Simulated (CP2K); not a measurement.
**U-revPBE-D3(BJ)/TZV2P-MOLOPT-PBE-GTH (core potential) run of O2F (SMILES [O]OF)**

Aim: the vertical ionisation energy of O2F at U-revPBE-D3(BJ)/TZV2P-MOLOPT-PBE-GTH (core potential), from 2 runs. 

The calculation is run with CP2K 2026.2.

2 further runs of the same task are left out: 1 that didn't finish, 1 set aside as unsound or not needed.

### Step 1. The molecule

O2F: 3 atoms, total charge 0, spin state doublet. As SMILES, `[O]OF`. The coordinates come from a PBE0-D4/def2-TZVP relaxation.

Bond lengths: O1–O2 1.181 Å. A long bond or contact: O2–F3 1.573 Å.

### Step 2. The energy at U-revPBE-D3(BJ)/TZV2P-MOLOPT-PBE-GTH (core potential)

Contents of calc.inp:

```
&GLOBAL
   PROJECT_NAME calc
   RUN_TYPE ENERGY
   PRINT_LEVEL MEDIUM
&END

&FORCE_EVAL
   METHOD Quickstep
   &DFT
      BASIS_SET_FILE_NAME BASIS_MOLOPT_UZH
      POTENTIAL_FILE_NAME POTENTIAL_UZH
      MULTIPLICITY 2
      SPIN_POLARIZED T
      &QS
         METHOD GPW
         EPS_DEFAULT 1.0E-10
      &END
      &MGRID
         CUTOFF 400
         REL_CUTOFF 50
         NGRIDS 4
      &END
      &POISSON
         PERIODIC NONE
         POISSON_SOLVER MULTIPOLE
      &END
      &SCF
         SCF_GUESS ATOMIC
         EPS_SCF 1.0E-06
         MAX_SCF 40
         &OT
            MINIMIZER DIIS
            PRECONDITIONER FULL_SINGLE_INVERSE
         &END
         &OUTER_SCF
            EPS_SCF 1.0E-06
            MAX_SCF 8
         &END
      &END
      &XC
         &XC_FUNCTIONAL
            &PBE
               PARAMETRIZATION REVPBE
            &END
         &END
         &VDW_POTENTIAL
            POTENTIAL_TYPE PAIR_POTENTIAL
            &PAIR_POTENTIAL
               TYPE DFTD3(BJ)
               PARAMETER_FILE_NAME dftd3.dat
               REFERENCE_FUNCTIONAL revPBE
               R_CUTOFF 15
            &END
         &END
      &END
      &PRINT
         &MOMENTS
            PERIODIC F
            REFERENCE COM
            MAX_MOMENT 1
         &END
         &MO_CUBES
            NLUMO 1
            NHOMO -1
            WRITE_CUBE F
         &END
         &HIRSHFELD OFF
         &END
      &END
   &END
   &SUBSYS
      &CELL
         ABC 9 7.8 8.1
         PERIODIC NONE
      &END
      &COORD
         O      0.933400    -0.295440     0.482240
         O      0.133270     0.497870     0.127930
         F     -1.066650    -0.202430    -0.610160
      &END
      &TOPOLOGY
         &CENTER_COORDINATES
         &END
      &END
      &KIND O
         BASIS_SET TZV2P-MOLOPT-PBE-GTH-q6
         POTENTIAL GTH-PBE-q6
      &END
      &KIND F
         BASIS_SET TZV2P-MOLOPT-PBE-GTH-q7
         POTENTIAL GTH-PBE-q7
      &END
   &END
&END
```

Command:

```bash
$ OMP_NUM_THREADS=1 cp2k.psmp -i calc.inp -o calc.out
```

What it wrote:

```text
CP2K| version string:                                       CP2K version 2026.2
[...]
 GLOBAL| Method name                                                        CP2K
[...]
 GLOBAL| Run type                                                         ENERGY
[...]
 DFT| Spin unrestricted (spin-polarized) Kohn-Sham calculation               UKS
 DFT| Multiplicity                                                             2
[...]
 DFT| Charge                                                                   0
[...]
 FUNCTIONAL| PBE:
[...]
 QS| Method:                                                                 GPW
[...]
 QS| Density cutoff [a.u.]:                                                200.0
[...]
 QS| Relative density cutoff [a.u.]:                                        25.0
[...]
                             - Atoms:                                          3
[...]
                             - Spherical basis functions:                     87
[...]
 Number of electrons:                                                         10
[...]
     1 OT DIIS     0.80E-01    0.9     0.08612813       -54.4540043809 -5.45E+01
[...]
    11 OT DIIS     0.80E-01    0.9     0.00000078       -56.1510166921 -5.15E-10
  *** SCF run converged in    11 steps ***
[...]
  Overlap energy of the core charge distribution:               0.00000000173278
  Self energy of the core charge distribution:               -147.43661427903746
  Core Hamiltonian energy:                                     41.41291257438024
  Hartree energy:                                              61.39014337524137
  Exchange-correlation energy:                                -11.51568318502749
  Dispersion energy:                                           -0.00177517938637
  Total energy:                                               -56.15101669209693
[...]
                     Mulliken Population Analysis
 #  Atom  Element  Kind  Atomic population (alpha,beta) Net charge  Spin moment
       1     O        1         3.308852     2.722877    -0.031729     0.585975
       2     O        1         3.059884     2.647459     0.292657     0.412425
       3     F        2         3.631264     3.629664    -0.260928     0.001600
 # Total charge and spin       10.000000     9.000000     0.000000     1.000000
[...]
  Dipole moment [Debye]
    X=  0.1232516E+01 Y=  0.5497840E+00 Z=  0.7418886E+00  Total=      1.5400510
[...]
 HOMO - LUMO gap [eV] :    3.641633
 ENERGY| Total FORCE_EVAL ( QS ) energy [hartree]            -56.151016692096931
[...]
```

It took 48 s on 1 thread of Arm Neoverse V2, shared host; peak memory 0.67 GiB.

### Step 3. The singlet cation

Contents of calc.inp:

```
&global
   project_name calc
   run_type ENERGY
   print_level MEDIUM
&end
&force_eval
   method Quickstep
   &dft
      basis_set_file_name BASIS_MOLOPT_UZH
      potential_file_name POTENTIAL_UZH
      charge 1
      multiplicity 1
      &qs
         method GPW
         eps_default 1.0E-10
      &end
      ! real-space grids
      &mgrid
         cutoff 400
         rel_cutoff 50
         ngrids 4
      &end
      ! isolated system
      &poisson
         periodic NONE
         poisson_solver MULTIPOLE
      &end
      &scf
         scf_guess ATOMIC
         eps_scf 1.0E-06
         max_scf 40
         &ot ON
            minimizer CG
            preconditioner FULL_SINGLE_INVERSE
         &end
         &outer_scf
            eps_scf 1.0E-06
            max_scf 10
         &end
      &end
      &xc
         &xc_functional
            &pbe
               parametrization REVPBE
            &end
         &end
         &vdw_potential
            potential_type PAIR_POTENTIAL
            &pair_potential
               type DFTD3(BJ)
               parameter_file_name dftd3.dat
               reference_functional revPBE
               r_cutoff 15
            &end
         &end
      &end
      ! extra output
      &print
         &moments
            periodic F
            reference COM
            max_moment 1
         &end
         &mo_cubes
            nlumo 3
            nhomo -1
            write_cube F
         &end
         &hirshfeld OFF
         &end
      &end
   &end
   &subsys
      ! vacuum box
      &cell
         abc [angstrom] 9 7.8 8.1
         periodic NONE
      &end
      &coord
         O      0.933400    -0.295440     0.482240
         O      0.133270     0.497870     0.127930
         F     -1.066650    -0.202430    -0.610160
      &end
      &topology
         &center_coordinates
         &end
      &end
      &kind O
         basis_set TZV2P-MOLOPT-PBE-GTH-q6
         potential GTH-PBE-q6
      &end
      &kind F
         basis_set TZV2P-MOLOPT-PBE-GTH-q7
         potential GTH-PBE-q7
      &end
   &end
&end
```

Command:

```bash
$ OMP_NUM_THREADS=1 cp2k.psmp -i calc.inp > calc.out 2>&1
```

What it wrote:

```text
CP2K| version string:                                       CP2K version 2026.2
[...]
 GLOBAL| Method name                                                        CP2K
[...]
 GLOBAL| Run type                                                         ENERGY
[...]
 DFT| Spin restricted Kohn-Sham (RKS) calculation                            RKS
 DFT| Multiplicity                                                             1
[...]
 DFT| Charge                                                                   1
[...]
 FUNCTIONAL| PBE:
[...]
 QS| Method:                                                                 GPW
[...]
 QS| Density cutoff [a.u.]:                                                200.0
[...]
 QS| Relative density cutoff [a.u.]:                                        25.0
[...]
                             - Atoms:                                          3
[...]
                             - Spherical basis functions:                     87
[...]
 Number of electrons:                                                         18
[...]
     1 OT CG       0.80E-01    0.5     0.17357554       -54.0434374593 -5.40E+01
[...]
    14 OT CG       0.39E-01    0.5     0.00000074       -55.6985465994 -1.79E-11
  *** SCF run converged in    14 steps ***
[...]
  Overlap energy of the core charge distribution:               0.00000000173278
  Self energy of the core charge distribution:               -147.43661427903746
  Core Hamiltonian energy:                                     40.38915944296819
  Hartree energy:                                              62.36154147384017
  Exchange-correlation energy:                                -11.01085805948710
  Dispersion energy:                                           -0.00177517938637
  Total energy:                                               -55.69854659936978
[...]
                     Mulliken Population Analysis
 #  Atom  Element  Kind  Atomic population                           Net charge
       1     O        1          5.675037                              0.324963
       2     O        1          5.376821                              0.623179
       3     F        2          6.948142                              0.051858
 # Total charge                             18.000000                  1.000000
[...]
  Dipole moment [Debye]
    X=  0.1709642E+01 Y=  0.4223425E+00 Z=  0.9910190E+00  Total=      2.0207348
[...]
 HOMO - LUMO gap [eV] :    1.555206
 ENERGY| Total FORCE_EVAL ( QS ) energy [hartree]            -55.698546599369784
[...]
```

Run time: 47 s. Hardware: 1 thread of Arm Neoverse V2, shared host; peak memory 0.55 GiB.

### Step 4. What came out

At U-revPBE-D3(BJ)/TZV2P-MOLOPT-PBE-GTH (core potential):

```
                                          quantity         value
                         doublet O2F: total energy  -56.15102 Eh
                        doublet O2F: dipole moment        1.54 D
   doublet O2F: HOMO energy (highest over α and β)      -7.41 eV
    doublet O2F: LUMO energy (lowest over α and β)      -5.35 eV
                    doublet O2F: dispersion energy  -4.66 kJ/mol
                                 doublet O2F: ⟨S²⟩         0.755
                      singlet cation: total energy  -55.69855 Eh
                       singlet cation: HOMO energy     -18.73 eV
                       singlet cation: LUMO energy     -17.17 eV
                     singlet cation: HOMO–LUMO gap       1.56 eV
                 singlet cation: dispersion energy  -4.66 kJ/mol
vertical ionisation energy (to the singlet cation)     12.312 eV
```

What this shows: The vertical ionisation energy comes to 12.31 eV (284 kcal/mol). Only the singlet of the ionised species was computed; a triplet could lie lower.
